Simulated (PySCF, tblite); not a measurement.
# CH4AlN: diradical character, part 3 of 4

tblite 0.8.0 and PySCF 2.14.0. Atoms count from 0. The steps go on from the part before.

## (12) Diradical character: CASSCF and SC-NEVPT2/def2-TZVP (8,8), other SCF options, geometry of multiplicity 3

Job settings and geometry (Å):

```
{"job": {"kind": "cas", "basis": "def2-TZVP", "active": "natural", "max": 8, "scf": {"max_cycle": 80}, "max_cycle": 30}, "charge": 0, "high_spin_multiplicity": 3}
C     -0.553750     0.099918     0.092089
N     -3.030850    -0.029927    -0.257351
Al     2.949153     0.038419     0.624198
H     -4.001202    -1.671770    -0.027093
H     -4.100384     1.546667    -0.499168
H      4.468763     2.623676     0.430568
H      4.280683    -2.588258     1.234392
```

Level: CASSCF and SC-NEVPT2/def2-TZVP spin states, gas phase.

The log of the run:

```text
start orbitals: natural orbitals of the high-spin HF determinant (converged)
active space: 8 electrons in 8 orbitals, 11 closed; orbitals optimised for multiplicities 3 1
macro   0  E = -335.8424309103  dE =  0.000e+00  |g| = 3.297e-01
macro   1  E = -335.8610924067  dE = -1.866e-02  |g| = 9.620e-02
macro   2  E = -335.8643728218  dE = -3.280e-03  |g| = 3.802e-02
macro   3  E = -335.8649310702  dE = -5.582e-04  |g| = 2.460e-02
macro   4  E = -335.8654832011  dE = -5.521e-04  |g| = 2.495e-02
macro   5  E = -335.8669424423  dE = -1.459e-03  |g| = 7.096e-02
macro   6  E = -335.8667170481  step rejected
macro   7  E = -335.8677093626  dE = -7.669e-04  |g| = 9.180e-02
macro   8  E = -335.8699257856  dE = -2.216e-03  |g| = 1.044e-01
macro   9  E = -335.8747961317  dE = -4.870e-03  |g| = 1.011e-01
macro  10  E = -335.8817296852  dE = -6.934e-03  |g| = 9.573e-02
macro  11  E = -335.8902171627  dE = -8.487e-03  |g| = 8.002e-02
macro  12  E = -335.9002012860  dE = -9.984e-03  |g| = 2.089e-01
macro  13  E = -335.9090084931  dE = -8.807e-03  |g| = 8.816e-02
macro  14  E = -335.9138841627  dE = -4.876e-03  |g| = 6.125e-02
macro  15  E = -335.9160976479  dE = -2.213e-03  |g| = 4.001e-02
macro  16  E = -335.9164930561  dE = -3.954e-04  |g| = 2.497e-02
macro  17  E = -335.9168356844  dE = -3.426e-04  |g| = 1.635e-02
macro  18  E = -335.9169277857  dE = -9.210e-05  |g| = 1.132e-02
macro  19  E = -335.9169871700  dE = -5.938e-05  |g| = 7.289e-03
macro  20  E = -335.9170244965  dE = -3.733e-05  |g| = 8.526e-03
macro  21  E = -335.9171078872  dE = -8.339e-05  |g| = 1.350e-02
macro  22  E = -335.9172131438  dE = -1.053e-04  |g| = 1.611e-02
macro  23  E = -335.9173380789  dE = -1.249e-04  |g| = 1.384e-02
macro  24  E = -335.9174111116  dE = -7.303e-05  |g| = 8.170e-03
macro  25  E = -335.9174304539  dE = -1.934e-05  |g| = 3.954e-03
macro  26  E = -335.9174421204  dE = -1.167e-05  |g| = 2.578e-03
macro  27  E = -335.9174451950  dE = -3.075e-06  |g| = 1.873e-03
macro  28  E = -335.9174481574  dE = -2.962e-06  |g| = 1.333e-03
macro  29  E = -335.9174494954  dE = -1.338e-06  |g| = 1.183e-03
macro  30  E = -335.9174504034  dE = -9.080e-07  |g| = 7.948e-04
CASSCF not converged, mean energy = -335.9174504034
2S+1 = 3  root 0  E(CAS) = -335.91744542  E(NEVPT2) = -336.21196432  occupations 1.780 1.614 1.126 1.002 0.998 0.874 0.386 0.219
2S+1 = 3  root 1  E(CAS) = -335.91530623  occupations 1.780 1.611 1.015 1.003 0.996 0.986 0.390 0.219
2S+1 = 1  root 0  E(CAS) = -335.91745540  E(NEVPT2) = -336.21193666  occupations 1.780 1.614 1.126 1.016 0.985 0.874 0.386 0.219
2S+1 = 1  root 1  E(CAS) = -335.86938380  occupations 1.780 1.146 1.110 1.001 0.999 0.890 0.855 0.219
2S+1 = 1  root 2  E(CAS) = -335.85846692  occupations 1.776 1.612 1.063 1.003 0.982 0.953 0.388 0.222
```

It took 22 s on 1 thread of Arm Neoverse V2, shared host; peak memory 0.45 GiB.

What is wrong: the input is at fault (coordinates in bohr read as angstrom), so numbers printed on the way are no properties; the log names what stopped the run.

## (13) Diradical character: CASSCF and SC-NEVPT2/def2-TZVP (2,2), geometry of multiplicity 1

Job settings and geometry (Å):

```
{"job": {"kind": "cas", "basis": "def2-TZVP", "active": "magnetic"}, "charge": 0, "high_spin_multiplicity": 3}
C     -0.285356     0.008538     0.098120
N     -1.545417    -0.012534    -0.087768
Al     1.545125     0.015171     0.327526
H     -1.993277    -0.441874    -0.908669
H     -2.224160     0.397952     0.567590
H      2.338140     1.256728    -0.265982
H      2.171512    -1.214073     1.114627
```

With the program's defaults for keys left out, this is: CASSCF and SC-NEVPT2/def2-TZVP spin states, gas phase.

The log of the run:

```text
start orbitals: natural orbitals of the high-spin HF determinant (converged)
active space: 2 electrons in 2 orbitals, 14 closed; orbitals optimised for multiplicities 3 1
macro   0  E = -336.5020933569  dE =  0.000e+00  |g| = 1.458e-01
macro   1  E = -336.5043808687  dE = -2.288e-03  |g| = 6.682e-02
macro   2  E = -336.5049419633  dE = -5.611e-04  |g| = 2.365e-02
macro   3  E = -336.5050091316  dE = -6.717e-05  |g| = 7.753e-03
macro   4  E = -336.5050170024  dE = -7.871e-06  |g| = 2.956e-03
macro   5  E = -336.5050176983  dE = -6.959e-07  |g| = 7.173e-04
macro   6  E = -336.5050177632  dE = -6.489e-08  |g| = 1.732e-04
CASSCF converged, mean energy = -336.5050177632
2S+1 = 3  root 0  E(CAS) = -336.48859476  E(NEVPT2) = -336.89351154  occupations 1.000 1.000
2S+1 = 1  root 0  E(CAS) = -336.52144076  E(NEVPT2) = -336.94142395  occupations 1.980 0.020
2S+1 = 1  root 1  E(CAS) = -336.45192182  E(NEVPT2) = -336.86398648  occupations 1.000 1.000
2S+1 = 1  root 2  E(CAS) = -336.33627046  E(NEVPT2) = -336.74922764  occupations 1.980 0.020
D(spin-spin) = 0.4329 cm-1, E/D = 0.028
D(spin-orbit) = -0.0139 cm-1, D(total) = 0.4190 cm-1, E/D = 0.029
```

Run time: 2.9 s. Hardware: 1 thread of Arm Neoverse V2, shared host; peak memory 0.45 GiB.

In short:

| quantity | value |
| --- | --- |
| low less high spin (NEVPT2) | -30.1 kcal/mol |
| diradical index y0 | 0.02 |
| zero-field D | 0.419 cm⁻¹ |

## (14) Diradical character: CASSCF and SC-NEVPT2/def2-TZVP (4,4), geometry of multiplicity 1

The job, as its differences from that of step 13:

```diff
@@ -1,2 +1,2 @@
-{"job": {"kind": "cas", "basis": "def2-TZVP", "active": "magnetic"}, "charge": 0, "high_spin_multiplicity": 3}
+{"job": {"kind": "cas", "basis": "def2-TZVP", "active": "natural", "max": 6, "thr": 0.006, "orbitals": "low"}, "charge": 0, "high_spin_multiplicity": 3}
 C     -0.285356     0.008538     0.098120
```

With the program's defaults for keys left out, this is: CASSCF and SC-NEVPT2/def2-TZVP spin states, gas phase.

The log of the run:

```text
start orbitals: natural orbitals of the high-spin HF determinant (converged)
active space: 4 electrons in 4 orbitals, 13 closed; orbitals optimised for multiplicities 1
macro   0  E = -336.5223805228  dE =  0.000e+00  |g| = 2.826e-01
macro   1  E = -336.5319173181  dE = -9.537e-03  |g| = 1.266e-01
macro   2  E = -336.5362563296  dE = -4.339e-03  |g| = 7.812e-02
macro   3  E = -336.5377864603  dE = -1.530e-03  |g| = 5.417e-02
macro   4  E = -336.5382820043  dE = -4.955e-04  |g| = 2.263e-02
macro   5  E = -336.5387873892  dE = -5.054e-04  |g| = 3.451e-02
macro   6  E = -336.5395811498  dE = -7.938e-04  |g| = 1.053e-01
macro   7  E = -336.5408210993  dE = -1.240e-03  |g| = 9.812e-02
macro   8  E = -336.5432979319  dE = -2.477e-03  |g| = 1.140e-01
macro   9  E = -336.5469263238  dE = -3.628e-03  |g| = 4.072e-02
macro  10  E = -336.5477112443  dE = -7.849e-04  |g| = 2.654e-02
macro  11  E = -336.5479416850  dE = -2.304e-04  |g| = 1.603e-02
macro  12  E = -336.5480528076  dE = -1.111e-04  |g| = 8.293e-03
macro  13  E = -336.5480835681  dE = -3.076e-05  |g| = 5.627e-03
macro  14  E = -336.5481133441  dE = -2.978e-05  |g| = 4.775e-03
macro  15  E = -336.5481430935  dE = -2.975e-05  |g| = 6.510e-03
macro  16  E = -336.5482054601  dE = -6.237e-05  |g| = 2.425e-02
macro  17  E = -336.5483905398  dE = -1.851e-04  |g| = 1.957e-02
macro  18  E = -336.5513393623  dE = -2.949e-03  |g| = 4.688e-02
macro  19  E = -336.5529808234  dE = -1.641e-03  |g| = 7.225e-02
macro  20  E = -336.5553319531  dE = -2.351e-03  |g| = 7.240e-02
macro  21  E = -336.5572750429  dE = -1.943e-03  |g| = 3.765e-02
macro  22  E = -336.5581775436  dE = -9.025e-04  |g| = 2.492e-02
macro  23  E = -336.5585395170  dE = -3.620e-04  |g| = 9.807e-03
macro  24  E = -336.5588076171  dE = -2.681e-04  |g| = 1.006e-02
macro  25  E = -336.5589325066  dE = -1.249e-04  |g| = 9.821e-03
macro  26  E = -336.5590736269  dE = -1.411e-04  |g| = 6.408e-03
macro  27  E = -336.5591403679  dE = -6.674e-05  |g| = 6.281e-03
macro  28  E = -336.5591738718  dE = -3.350e-05  |g| = 4.192e-03
macro  29  E = -336.5591820566  dE = -8.185e-06  |g| = 1.921e-03
macro  30  E = -336.5591838942  dE = -1.838e-06  |g| = 8.395e-04
macro  31  E = -336.5591842626  dE = -3.684e-07  |g| = 4.300e-04
macro  32  E = -336.5591843776  dE = -1.150e-07  |g| = 2.491e-04
macro  33  E = -336.5591844164  dE = -3.885e-08  |g| = 1.750e-04
CASSCF converged, mean energy = -336.5591844164
2S+1 = 3  root 0  E(CAS) = -336.22872759  E(NEVPT2) = -336.74409963  occupations 1.966 1.020 0.980 0.034
2S+1 = 3  root 1  E(CAS) = -336.03365595  E(NEVPT2) = -333.94379221  occupations 1.715 1.266 0.734 0.285
2S+1 = 1  root 0  E(CAS) = -336.55918442  E(NEVPT2) = -336.93531466  occupations 1.981 1.961 0.038 0.020
2S+1 = 1  root 1  E(CAS) = -336.02985227  E(NEVPT2) = -337.37259817  occupations 1.936 1.052 0.950 0.063
2S+1 = 1  root 2  E(CAS) = -335.91792356  E(NEVPT2) = -336.42123439  occupations 1.997 1.003 0.997 0.004
D(spin-spin) = -0.1603 cm-1, E/D = 0.094
D(spin-orbit) = 0.0001 cm-1, D(total) = -0.1603 cm-1, E/D = 0.094
```

Wall time 2.7 s (1 thread of Arm Neoverse V2, shared host); peak memory 0.45 GiB.

J and the spin gap of this run are not to be taken as properties: root 1 of multiplicity 1 falls 274 kcal/mol below the states compared once NEVPT2 is added, which no real state does: the perturbation step broke down; the orbitals were optimised for multiplicity 1 alone, so the other state lies too high.

## (15) Diradical character: HF/def2-TZVP, geometry of multiplicity 1

Job settings and geometry (Å):

```
{"job": {"kind": "bs", "xc": "HF", "basis": "def2-TZVP", "rks": true, "grid": 1}, "charge": 0, "high_spin_multiplicity": 3}
C     -0.285356     0.008538     0.098120
N     -1.545417    -0.012534    -0.087768
Al     1.545125     0.015171     0.327526
H     -1.993277    -0.441874    -0.908669
H     -2.224160     0.397952     0.567590
H      2.338140     1.256728    -0.265982
H      2.171512    -1.214073     1.114627
```

Method: HF/def2-TZVP high-spin, broken-symmetry and restricted single points, gas phase.

The log of the run:

```text
high-spin state, multiplicity 3
final grid: 55584 points
cycle   1  E = -336.4318328068  dE =  2.196e-01  |g| = 2.337e-01  |ddm| = 1.502e+00
cycle   2  E = -336.4857630705  dE = -5.393e-02  |g| = 9.667e-02  |ddm| = 3.815e-01
cycle   3  E = -336.4941937383  dE = -8.431e-03  |g| = 4.575e-02  |ddm| = 1.342e-01
cycle   4  E = -336.4966572634  dE = -2.464e-03  |g| = 1.846e-02  |ddm| = 7.240e-02
cycle   5  E = -336.4974123190  dE = -7.551e-04  |g| = 8.569e-03  |ddm| = 4.246e-02
cycle   6  E = -336.4976070310  dE = -1.947e-04  |g| = 3.269e-03  |ddm| = 2.297e-02
cycle   7  E = -336.4976305809  dE = -2.355e-05  |g| = 1.319e-03  |ddm| = 7.627e-03
cycle   8  E = -336.4976341776  dE = -3.597e-06  |g| = 5.884e-04  |ddm| = 2.914e-03
cycle   9  E = -336.4976348467  dE = -6.691e-07  |g| = 2.459e-04  |ddm| = 1.254e-03
cycle  10  E = -336.4976349656  dE = -1.189e-07  |g| = 1.042e-04  |ddm| = 4.752e-04
cycle  11  E = -336.4976349880  dE = -2.236e-08  |g| = 2.692e-05  |ddm| = 2.328e-04
cycle  12  E = -336.4976349894  dE = -1.387e-09  |g| = 6.575e-06  |ddm| = 6.523e-05
converged SCF energy = -336.4976349894

broken-symmetry state, M_S = 0, start: spins of the second site flipped
final grid: 26544 points
cycle   1  E = -336.4798818987  dE = -9.139e-03  |g| = 3.729e-02  |ddm| = 8.375e-02
cycle   2  E = -336.4810831330  dE = -1.201e-03  |g| = 1.594e-02  |ddm| = 3.239e-02
cycle   3  E = -336.4814388531  dE = -3.557e-04  |g| = 7.464e-03  |ddm| = 2.321e-02
cycle   4  E = -336.4815149575  dE = -7.610e-05  |g| = 4.667e-03  |ddm| = 9.120e-03
cycle   5  E = -336.4815894804  dE = -7.452e-05  |g| = 2.141e-03  |ddm| = 1.411e-02
cycle   6  E = -336.4816075692  dE = -1.809e-05  |g| = 2.043e-03  |ddm| = 4.290e-03
cycle   7  E = -336.4816168560  dE = -9.287e-06  |g| = 2.141e-03  |ddm| = 2.015e-03
cycle   8  E = -336.4815461554  dE =  7.070e-05  |g| = 9.444e-04  |ddm| = 2.243e-02
cycle   9  E = -336.4815383680  dE =  7.787e-06  |g| = 3.514e-04  |ddm| = 9.548e-03
cycle  10  E = -336.4815384785  dE = -1.105e-07  |g| = 1.608e-04  |ddm| = 1.792e-03
cycle  11  E = -336.4815385646  dE = -8.606e-08  |g| = 5.146e-05  |ddm| = 6.730e-04
cycle  12  E = -336.4815385729  dE = -8.311e-09  |g| = 2.057e-05  |ddm| = 1.934e-04
converged SCF energy = -336.4815385729

<S^2> high spin = 2.0197, broken symmetry = 1.0214
E(HS) - E(BS) = -3532.76 cm-1
J_noodleman = 3532.76 cm-1
J_unprojected = 1766.38 cm-1
J_yamaguchi = 3538.97 cm-1

restricted closed-shell singlet
final grid: 26544 points
cycle   1  E = -336.5190568701  dE = -6.991e-03  |g| = 6.458e-02  |ddm| = 1.728e-01
cycle   2  E = -336.5203491914  dE = -1.292e-03  |g| = 3.830e-02  |ddm| = 6.444e-02
cycle   3  E = -336.5207547151  dE = -4.055e-04  |g| = 1.055e-02  |ddm| = 2.573e-02
cycle   4  E = -336.5208950465  dE = -1.403e-04  |g| = 3.006e-03  |ddm| = 2.727e-02
cycle   5  E = -336.5209013915  dE = -6.345e-06  |g| = 9.179e-04  |ddm| = 5.273e-03
cycle   6  E = -336.5209018763  dE = -4.848e-07  |g| = 1.392e-04  |ddm| = 1.575e-03
cycle   7  E = -336.5209018926  dE = -1.633e-08  |g| = 3.326e-05  |ddm| = 3.954e-04
cycle   8  E = -336.5209018933  dE = -6.857e-10  |g| = 7.946e-06  |ddm| = 8.053e-05
converged SCF energy = -336.5209018933
```

It took 1.9 s on 1 thread of Arm Neoverse V2, shared host; peak memory 0.45 GiB.

J and the spin gap of this run are not to be taken as properties: a closed-shell solution lies below the broken-symmetry one.

In short:

| quantity | value |
| --- | --- |
| closed shell less high spin | -14.6 kcal/mol |

## (16) Diradical character: CAM-B3LYP/def2-TZVP, geometry of multiplicity 1

The job, as its differences from that of step 15:

```diff
@@ -1,2 +1,2 @@
-{"job": {"kind": "bs", "xc": "HF", "basis": "def2-TZVP", "rks": true, "grid": 1}, "charge": 0, "high_spin_multiplicity": 3}
+{"job": {"kind": "bs", "xc": "CAM-B3LYP", "basis": "def2-TZVP", "rks": true, "grid": 1}, "charge": 0, "high_spin_multiplicity": 3}
 C     -0.285356     0.008538     0.098120
```

With the program's defaults for keys left out, this is: CAM-B3LYP/def2-TZVP high-spin, broken-symmetry and restricted single points, gas phase.

The log of the run:

```text
high-spin state, multiplicity 3
final grid: 26544 points
cycle   1  E = -337.5533309963  dE = -2.216e-02  |g| = 3.786e-02  |ddm| = 2.447e-01
cycle   2  E = -337.5540057048  dE = -6.747e-04  |g| = 3.011e-02  |ddm| = 6.498e-02
cycle   3  E = -337.5544352505  dE = -4.295e-04  |g| = 6.327e-03  |ddm| = 2.190e-02
cycle   4  E = -337.5544881004  dE = -5.285e-05  |g| = 3.171e-03  |ddm| = 1.206e-02
cycle   5  E = -337.5544952877  dE = -7.187e-06  |g| = 1.151e-03  |ddm| = 3.842e-03
cycle   6  E = -337.5544971914  dE = -1.904e-06  |g| = 2.984e-04  |ddm| = 2.164e-03
cycle   7  E = -337.5544973415  dE = -1.502e-07  |g| = 1.021e-04  |ddm| = 6.489e-04
cycle   8  E = -337.5544973528  dE = -1.131e-08  |g| = 3.296e-05  |ddm| = 1.685e-04
cycle   9  E = -337.5544973543  dE = -1.468e-09  |g| = 8.317e-06  |ddm| = 6.893e-05
converged SCF energy = -337.5544973543

broken-symmetry state, M_S = 0, start: spins of the second site flipped
final grid: 26544 points
cycle   1  E = -337.5450337533  dE = -3.281e-03  |g| = 1.656e-02  |ddm| = 5.905e-02
cycle   2  E = -337.5452805306  dE = -2.468e-04  |g| = 8.495e-03  |ddm| = 2.015e-02
cycle   3  E = -337.5453517227  dE = -7.119e-05  |g| = 6.283e-03  |ddm| = 1.257e-02
cycle   4  E = -337.5454429287  dE = -9.121e-05  |g| = 3.378e-03  |ddm| = 1.323e-02
cycle   5  E = -337.5454848869  dE = -4.196e-05  |g| = 3.743e-03  |ddm| = 5.704e-03
cycle   6  E = -337.5453600195  dE =  1.249e-04  |g| = 2.502e-03  |ddm| = 2.064e-02
cycle   7  E = -337.5453090854  dE =  5.093e-05  |g| = 3.675e-04  |ddm| = 2.305e-02
cycle   8  E = -337.5453088865  dE =  1.988e-07  |g| = 1.115e-04  |ddm| = 1.851e-03
cycle   9  E = -337.5453089070  dE = -2.042e-08  |g| = 3.929e-05  |ddm| = 4.718e-04
cycle  10  E = -337.5453089093  dE = -2.371e-09  |g| = 2.085e-05  |ddm| = 1.158e-04
converged SCF energy = -337.5453089093

<S^2> high spin = 2.0061, broken symmetry = 1.0064
E(HS) - E(BS) = -2016.63 cm-1
J_noodleman = 2016.63 cm-1
J_unprojected = 1008.32 cm-1
J_yamaguchi = 2017.24 cm-1

restricted closed-shell singlet
final grid: 26544 points
cycle   1  E = -337.5962480191  dE = -8.909e-04  |g| = 1.761e-01  |ddm| = 2.047e-01
cycle   2  E = -337.5910911936  dE =  5.157e-03  |g| = 2.392e-01  |ddm| = 1.865e-01
cycle   3  E = -337.6026476235  dE = -1.156e-02  |g| = 3.844e-03  |ddm| = 1.099e-01
cycle   4  E = -337.6026634186  dE = -1.580e-05  |g| = 1.927e-03  |ddm| = 8.953e-03
cycle   5  E = -337.6026650767  dE = -1.658e-06  |g| = 8.627e-04  |ddm| = 2.826e-03
cycle   6  E = -337.6026653554  dE = -2.787e-07  |g| = 1.768e-04  |ddm| = 1.074e-03
cycle   7  E = -337.6026653680  dE = -1.262e-08  |g| = 2.634e-05  |ddm| = 2.828e-04
cycle   8  E = -337.6026653685  dE = -4.681e-10  |g| = 4.555e-06  |ddm| = 7.423e-05
converged SCF energy = -337.6026653685
```

Wall time 7.1 s (1 thread of Arm Neoverse V2, shared host); peak memory 0.45 GiB.

J and the spin gap of this run are not to be taken as properties: a closed-shell solution lies below the broken-symmetry one.

From this job:

| quantity | value |
| --- | --- |
| closed shell less high spin | -30.2 kcal/mol |

(Part 3 of 4 ends here.)
